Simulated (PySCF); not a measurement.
# C5H10S: runs on many settings, part 2 of 2

PySCF 2.14.0. Atoms count from 0.

## Step 5: J couplings: PBE0/3-21G

The job: settings as JSON, then the geometry in Å.

```
{"job": {"kind": "j", "xc": "PBE0", "basis": "3-21G"}, "charge": 0, "multiplicity": 1}
C      2.035131    -0.009257     0.061172
C      0.708343    -0.678998     0.399879
C     -0.441309    -0.098910    -0.413883
C     -1.819591    -0.703123    -0.120150
S     -2.616580     0.944194    -0.061060
C     -0.829830     1.344323    -0.070185
H      2.278557    -0.152165    -0.989544
H      2.837773    -0.431855     0.660580
H      1.984575     1.059133     0.258513
H      0.496741    -0.553657     1.464618
H      0.775489    -1.750665     0.197456
H     -0.210024    -0.184021    -1.479221
H     -2.236851    -1.348452    -0.888868
H     -1.885834    -1.190263     0.851550
H     -0.511970     1.659788     0.922454
H     -0.572218     2.102873    -0.804720
```

Level: PBE0/3-21G indirect spin-spin coupling, non-relativistic, gas phase.

Standard output:

```text
coarse grid: 13256 points
cycle   1  E = -591.2662818725  dE =  2.749e-01  |g| = 2.666e-01  |ddm| = 3.775e+00
cycle   2  E = -591.2717017107  dE = -5.420e-03  |g| = 2.451e-01  |ddm| = 7.516e-01
cycle   3  E = -591.2875159664  dE = -1.581e-02  |g| = 2.433e-02  |ddm| = 3.024e-01
cycle   4  E = -591.2876303785  dE = -1.144e-04  |g| = 1.250e-02  |ddm| = 4.292e-02
cycle   5  E = -591.2876690510  dE = -3.867e-05  |g| = 2.203e-03  |ddm| = 1.761e-02
cycle   6  E = -591.2876703104  dE = -1.259e-06  |g| = 9.631e-04  |ddm| = 5.430e-03
final grid: 121512 points
cycle   7  E = -591.3033856085  dE = -2.186e-05  |g| = 9.017e-03  |ddm| = 2.290e-02
cycle   8  E = -591.3033706984  dE =  1.491e-05  |g| = 1.158e-02  |ddm| = 2.645e-02
cycle   9  E = -591.3034076880  dE = -3.699e-05  |g| = 6.484e-04  |ddm| = 1.639e-02
cycle  10  E = -591.3034077983  dE = -1.103e-07  |g| = 1.111e-04  |ddm| = 9.126e-04
cycle  11  E = -591.3034078014  dE = -3.114e-09  |g| = 2.047e-05  |ddm| = 1.589e-04
cycle  12  E = -591.3034078015  dE = -1.259e-10  |g| = 8.435e-06  |ddm| = 5.253e-05
converged SCF energy = -591.3034078015

Indirect spin-spin couplings (Hz)
  i      j    bonds     total        FC       PSO       DSO        SD
  0 C    1 C    1     29.351    29.186    -0.026     0.191         -
  0 C    2 C    2     -1.145    -1.093    -0.088     0.036         -
  0 C    3 C    3      4.650     4.688     0.014    -0.052         -
  0 C    5 C    3      1.094     1.062     0.007     0.025         -
  0 C    6 H    1     98.587    96.681     1.160     0.746         -
  0 C    7 H    1     98.464    96.582     1.171     0.711         -
  0 C    8 H    1     98.369    96.454     1.147     0.768         -
  0 C    9 H    2     -3.650    -3.650     0.148    -0.147         -
  0 C   10 H    2     -4.162    -4.141     0.148    -0.169         -
  0 C   11 H    3      2.225     2.132     0.007     0.086         -
  0 C   12 H    4     -0.300    -0.178     0.121    -0.242         -
  0 C   13 H    4     -0.285    -0.199     0.117    -0.203         -
  1 C    2 C    1     30.928    31.003    -0.341     0.266         -
  1 C    3 C    2     -0.936    -0.908    -0.061     0.034         -
  1 C    4 S    3     -0.251    -0.177    -0.059    -0.015         -
  1 C    5 C    2     -1.493    -1.455    -0.071     0.033         -
  1 C    6 H    2     -3.929    -3.929     0.131    -0.132         -
  1 C    7 H    2     -3.542    -3.534     0.143    -0.150         -
  1 C    8 H    2     -4.066    -4.081     0.129    -0.113         -
  1 C    9 H    1    103.759   101.775     0.951     1.033         -
  1 C   10 H    1    102.075   100.093     0.987     0.996         -
  1 C   11 H    2     -3.207    -3.275     0.079    -0.011         -
  1 C   12 H    3      1.118     1.231     0.083    -0.195         -
  1 C   13 H    3      4.541     4.374    -0.040     0.207         -
  1 C   14 H    3      4.287     4.146    -0.060     0.200         -
  1 C   15 H    3      1.221     1.346     0.089    -0.215         -
  2 C    3 C    1     29.664    28.748     0.636     0.280         -
  2 C    4 S    2      1.744     1.999    -0.265     0.010         -
  2 C    5 C    1     29.645    28.747     0.614     0.284         -
  2 C    6 H    3      1.985     1.892    -0.039     0.132         -
  2 C    7 H    3      7.971     8.163     0.151    -0.343         -
  2 C    8 H    3      2.027     1.929    -0.034     0.132         -
  2 C    9 H    2     -3.750    -3.820     0.015     0.055         -
  2 C   10 H    2     -3.478    -3.587     0.060     0.050         -
  2 C   11 H    1    108.339   106.358     0.691     1.290         -
  2 C   12 H    2     -3.801    -3.956     0.212    -0.057         -
  2 C   13 H    2     -3.243    -3.488     0.253    -0.008         -
  2 C   14 H    2     -3.263    -3.512     0.245     0.004         -
  2 C   15 H    2     -3.902    -4.058     0.202    -0.047         -
  3 C    4 S    1     -1.321    -4.603     3.240     0.043         -
  3 C    5 C    2     -3.848    -3.781    -0.129     0.062         -
  3 C    6 H    4     -0.402    -0.345     0.118    -0.175         -
  3 C    7 H    4      0.699     0.801     0.144    -0.246         -
  3 C    8 H    4     -0.510    -0.415     0.114    -0.209         -
  3 C    9 H    3      1.597     1.488    -0.009     0.118         -
  3 C   10 H    3      2.706     2.562     0.021     0.123         -
  3 C   11 H    2     -3.852    -4.063     0.197     0.013         -
  3 C   12 H    1    109.084   107.547     0.518     1.019         -
  3 C   13 H    1    109.523   107.934     0.521     1.068         -
  3 C   14 H    3      0.391     0.547     0.023    -0.180         -
  3 C   15 H    3      5.016     5.317     0.103    -0.404         -
  4 S    5 C    1     -1.383    -4.625     3.199     0.043         -
  4 S   11 H    3     -0.177    -0.117    -0.004    -0.056         -
  4 S   12 H    2      1.787     1.268     0.568    -0.049         -
  4 S   13 H    2      1.219     0.776     0.480    -0.037         -
  4 S   14 H    2      1.209     0.770     0.473    -0.034         -
  4 S   15 H    2      1.797     1.279     0.564    -0.046         -
  5 C    8 H    4      0.180    -0.118    -0.054     0.352         -
  5 C    9 H    3      2.714     2.588    -0.019     0.146         -
  5 C   10 H    3      7.980     8.161     0.183    -0.364         -
  5 C   11 H    2     -3.546    -3.764     0.193     0.025         -
  5 C   12 H    3      5.016     5.318     0.103    -0.405         -
  5 C   13 H    3      0.368     0.529     0.022    -0.183         -
  5 C   14 H    1    109.051   107.444     0.509     1.097         -
  5 C   15 H    1    109.038   107.487     0.509     1.042         -
  6 H    7 H    2    -14.074   -12.658     1.053    -2.469         -
  6 H    8 H    2    -13.599   -12.284     0.973    -2.288         -
  6 H    9 H    3      8.480    10.122     1.046    -2.688         -
  6 H   10 H    3      2.674     2.985     0.069    -0.380         -
  6 H   11 H    4      0.614    -0.249    -0.722     1.585         -
  6 H   12 H    5     -0.273     0.003     0.264    -0.540         -
  6 H   13 H    5     -0.521    -0.015     0.473    -0.979         -
  6 H   14 H    5     -0.392     0.026     0.319    -0.738         -
  7 H    8 H    2    -14.117   -12.731     1.027    -2.413         -
  7 H    9 H    3      2.305     2.571     0.041    -0.307         -
  7 H   10 H    3      2.443     2.773     0.094    -0.424         -
  7 H   11 H    4     -0.988    -0.201     0.586    -1.373         -
  7 H   12 H    5     -0.590    -0.045     0.471    -1.016         -
  7 H   13 H    5     -0.387    -0.055     0.365    -0.697         -
  7 H   14 H    5     -0.275     0.001     0.233    -0.509         -
  7 H   15 H    5     -0.475     0.089     0.430    -0.994         -
  8 H    9 H    3      2.603     2.880     0.034    -0.311         -
  8 H   10 H    3      8.995    10.649     1.049    -2.703         -
  8 H   11 H    4     -0.317    -0.154     0.064    -0.227         -
  8 H   12 H    5     -0.572     0.044     0.512    -1.128         -
  8 H   13 H    5     -0.420    -0.005     0.387    -0.802         -
  8 H   14 H    5      1.009    -0.030    -0.738     1.777         -
  8 H   15 H    5      0.804     0.180    -0.451     1.076         -
  9 H   10 H    2    -13.288   -12.406     0.883    -1.764         -
  9 H   11 H    3      7.018     8.492     1.065    -2.540         -
  9 H   12 H    4     -0.892    -0.170     0.525    -1.247         -
  9 H   13 H    4      0.651    -0.307    -0.706     1.664         -
  9 H   14 H    4      0.704    -0.344    -0.802     1.850         -
  9 H   15 H    4     -0.887    -0.167     0.504    -1.224         -
 10 H   11 H    3      2.253     2.331     0.052    -0.130         -
 10 H   12 H    4     -0.210    -0.221    -0.047     0.059         -
 10 H   14 H    4     -1.041    -0.282     0.632    -1.391         -
 10 H   15 H    4     -0.845     0.043     0.715    -1.604         -
 11 H   12 H    3      7.293     6.965    -0.221     0.549         -
 11 H   13 H    3      5.188     6.510     0.932    -2.253         -
 11 H   14 H    3      5.104     6.423     0.919    -2.238         -
 11 H   15 H    3      7.200     6.854    -0.241     0.587         -
 12 H   13 H    2    -11.086   -10.105     0.959    -1.941         -
 12 H   14 H    4     -1.607    -0.192     0.769    -2.184         -
 12 H   15 H    4     -0.726     0.295     0.546    -1.568         -
 13 H   14 H    4     -0.620    -0.421     0.017    -0.217         -
 13 H   15 H    4     -1.588    -0.171     0.772    -2.189         -
 14 H   15 H    2    -10.916    -9.968     0.916    -1.864         -
```

It took 21 s on 1 thread, shared host.

This basis has no tight s functions, so the Fermi-contact terms are rough.

A choice of the couplings up to four bonds, sorted by the number of bonds, with means over like pairs; isotopes 13C, 1H, 33S:

| pair | bonds | J (Hz) | Fermi contact (Hz) | dihedral (°) |
| --- | --- | --- | --- | --- |
| C3–H13 | 1 | 109.3 | 107.7 | – |
| C3–H12 | 1 | 109.1 | 107.5 | – |
| C2–H11 | 1 | 108.3 | 106.4 | – |
| C1–H9 | 1 | 102.9 | 100.9 | – |
| C0–H6 | 1 | 98.5 | 96.6 | – |
| C1–C2 | 1 | 30.9 | 31.0 | – |
| C2–C3 | 1 | 29.7 | 28.7 | – |
| C0–C1 | 1 | 29.4 | 29.2 | – |
| C3–S4 | 1 | -1.4 | -4.6 | – |
| H6–H7 | 2 | -13.9 | -12.6 | – |
| H9–H10 | 2 | -13.3 | -12.4 | – |
| H12–H13 | 2 | -11.0 | -10.0 | – |
| C0–H9 | 2 | -3.9 | -3.9 | – |
| C2–H12 | 2 | -3.9 | -4.0 | – |
| C3–C5 | 2 | -3.8 | -3.8 | – |
| C1–H6 | 2 | -3.8 | -3.8 | – |
| C3–H11 | 2 | -3.7 | -3.9 | – |
| C2–H9 | 2 | -3.6 | -3.7 | – |
| H11–H12 | 3 | 7.2 | 6.9 | 16 |
| H11–H13 | 3 | 5.1 | 6.5 | 146 |
| C3–H15 | 3 | 5.0 | 5.3 | – |
| C3–H9 | 3 | 4.8 | 4.8 | – |
| H9–H11 | 3 | 4.6 | 5.4 | – |
| H6–H9 | 3 | 4.6 | 5.3 | – |
| C1–H13 | 3 | 4.4 | 4.3 | 21 |
| C2–H6 | 3 | 4.0 | 4.0 | – |
| C0–C3 | 3 | 2.9 | 2.9 | – |
| H12–H14 | 4 | -1.6 | -0.2 | – |

The spin-dipole term was not solved, so all couplings lack that part.

The response was solved for the nuclei of C, H alone, so couplings that need other nuclei can be missing.

Quadrupole couplings from the field gradients of the same density:

| atom | isotope | eQq/h (MHz) | η |
| --- | --- | --- | --- |
| S4 | 33S | 44.4 | 0.46 |

Joined with the shifts from before (PBE0/pcSseg-1, scaled to CDCl3), the couplings predict the line list below for 600 MHz.

1H NMR δ 3.10 (m, 2H), 3.01 (m, 2H), 2.91 (m, 1H), 1.42 (qd, J = 4.6, 3.8 Hz, 2H), 0.86 (t, J = 4.6 Hz, 3H). The letters are first-order; like nuclei with unlike couplings give more lines.

## Step 6: TDDFT and polarisability: BLYP/def2-SVPD

Same as in step 5 but for these lines:

```diff
@@ -1,2 +1,2 @@
-{"job": {"kind": "j", "xc": "PBE0", "basis": "3-21G"}, "charge": 0, "multiplicity": 1}
+{"job": {"kind": "uv", "xc": "BLYP", "basis": "def2-SVPD", "nstates": 1, "ntriplets": 5, "tda": true, "max_iter": 3, "scf": {"max_cycle": 100}}, "charge": 0, "multiplicity": 1}
 C      2.035131    -0.009257     0.061172
```

Method: TDA BLYP/def2-SVPD, vertical, gas phase, core orbitals frozen in the response.

Standard output:

```text
final grid: 121512 points
cycle   1  E = -594.2536687213  dE =  3.583e-01  |g| = 5.287e-01  |ddm| = 6.948e+00
cycle   2  E = -594.1205808657  dE =  1.331e-01  |g| = 8.754e-01  |ddm| = 2.167e+00
cycle   3  E = -594.3330320151  dE = -2.125e-01  |g| = 1.185e-01  |ddm| = 1.398e+00
cycle   4  E = -594.3367460077  dE = -3.714e-03  |g| = 4.835e-02  |ddm| = 3.586e-01
cycle   5  E = -594.3373645894  dE = -6.186e-04  |g| = 1.215e-02  |ddm| = 8.697e-02
cycle   6  E = -594.3373992968  dE = -3.471e-05  |g| = 3.986e-03  |ddm| = 2.813e-02
cycle   7  E = -594.3374033195  dE = -4.023e-06  |g| = 7.137e-04  |ddm| = 9.476e-03
cycle   8  E = -594.3374034483  dE = -1.288e-07  |g| = 2.017e-04  |ddm| = 2.207e-03
cycle   9  E = -594.3374034584  dE = -1.013e-08  |g| = 8.451e-05  |ddm| = 5.169e-04
cycle  10  E = -594.3374034603  dE = -1.898e-09  |g| = 2.162e-05  |ddm| = 1.983e-04
cycle  11  E = -594.3374034604  dE = -3.456e-11  |g| = 1.865e-05  |ddm| = 7.135e-05
converged SCF energy = -594.3374034604

Static polarisability (au): isotropic 81.421, principal 69.419 77.988 96.857

Singlet excitations
state   eV       nm        f      main configurations
  1   4.3000    288.3   0.00010   H->L 1.00

Triplet excitations (Tamm-Dancoff, eV): 3.9124 4.7283 5.0249 5.2916 5.5486
```

Run time: 83 s. Hardware: 1 thread, shared host.

Why it failed: The SCF converged, but the response equations did not within 3 iterations. The remedy is to allow more iterations. Numbers from the part that failed are no properties of the molecule.

## Step 7: What came out

This closing draws on all 2 parts.

| quantity | value |
| --- | --- |
| 13C shifts against TMS (PBE0/pcSseg-1, means over atoms taken as alike) | 42.2, 36.1, 35.6, 12.4 ppm |
| 1H shifts against TMS (PBE0/pcSseg-1, means over atoms taken as alike) | 3.17, 3.08, 2.98, 1.39, 0.80 ppm |
| 33S shifts against CS2 (PBE0/pcSseg-1) | -55 ppm |
| surface potential, least and greatest | -1.17 V and 0.70 V |
| lowest singlet (PBE0/def2-SVPD) | 4.62 eV (268 nm), f = 0.000 |
| brightest single state of those computed | state 4, 6.27 eV, f = 0.033 |
| lowest triplet | 4.13 eV |
| largest coupling of the table (PBE0/3-21G) | 1J(C,H) C3–H13, 109.3 Hz |
| property runs in this session | 5, of which 1 failed and 1 gave unsound results |

What this shows: Single values in the summary come from the first run of each kind that ended normally (PBE0/pcSseg-1; PBE0/def2-SVPD; PBE0/3-21G), which need not be the best level. At PBE0/pcSseg-1: The widest tensor belongs to S4: span 629 ppm, with a paramagnetic part of -495 ppm. The first singlet state (HOMO→LUMO 0.96) lies at 4.62 eV and is dark; of the 6 states computed, the strongest absorption comes from state 4 at 6.27 eV. The lowest triplet lies 0.49 eV below the lowest singlet (triplets in Tamm-Dancoff, singlets in full TDDFT). States above −ε(HOMO) lie where TDDFT describes them poorly and they hang on the basis; the brightest is among them. Of the pairs tabulated at PBE0/3-21G, C3–H13 (mean over like pairs) couples most strongly (109.3 Hz; Fermi contact 107.7 Hz). Couplings across rotatable bonds belong to this one conformer; where others are populated, the observed values are averages, and the simulated multiplets take (2 J gauche + J anti)/3 across rotating chain bonds. Couplings from bases without tight functions are rough.
